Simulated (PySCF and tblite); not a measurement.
Results of a calculation; reference values are marked as such.
C3H7F, numbered as in [CH3:1][CH2:2][CH2:3][F:4].

Level: B3LYP-D3(BJ)/pcSseg-1//PBE0-D3(BJ)/def2-SVP, thermal terms from GFN2-xTB, symmetry numbers and mirror pairs counted. Conformers within 1.5 kcal/mol (GFN2-xTB free energy) were kept, 4 at most. GIAO shieldings: B3LYP/pcSseg-1. Shifts are against TMS (¹H), TMS (¹³C), CFCl3 (¹⁹F) at the same level. (PySCF 2.14, tblite 0.8.)

Torsions listed: C1–C2–C3–F4. Of a mirror pair one member is shown.

```json
{"conformer": "1", "shape": "-61°", "symmetry": "C1 (pair)", "E(GFN2, own minimum) kcal/mol": "0.21", "E(DFT) kcal/mol": "0.00"}
{"conformer": "2", "shape": "180°", "symmetry": "Cs", "E(GFN2, own minimum) kcal/mol": "0.00", "E(DFT) kcal/mol": "0.52"}
```

How much do the weights at 298.15 K and the averaged shift of F4 depend on how the conformers are weighted?


```tsv
weighting	1 (%)	2 (%)	δ (ppm)	rms dipole (D)
DFT energy with thermal terms, symmetry and mirror images (full scheme)	81	19	-242.9	1.81
DFT energy with symmetry and mirror images	83	17	-243.1	1.80
bare DFT energy	71	29	-241.7	1.82
GFN2-xTB energy with symmetry and mirror images	58	42	-240.4	1.83
GFN2-xTB free energy	55	45	-240.1	1.83
leading conformer alone	100	0	-244.9	1.79
equal weights	50	50	-239.5	1.84
```

The largest departure from the full scheme, 3.4 ppm, comes with: equal weights.

Unscaled ¹⁹F shifts at such levels can be off by tens of ppm; differences between conformers or isomers are more reliable.

The run behind this (11 atoms in its input) took 9.7 s of wall time on one thread of Arm Neoverse V1. The host was shared with other jobs, which can slow a run.
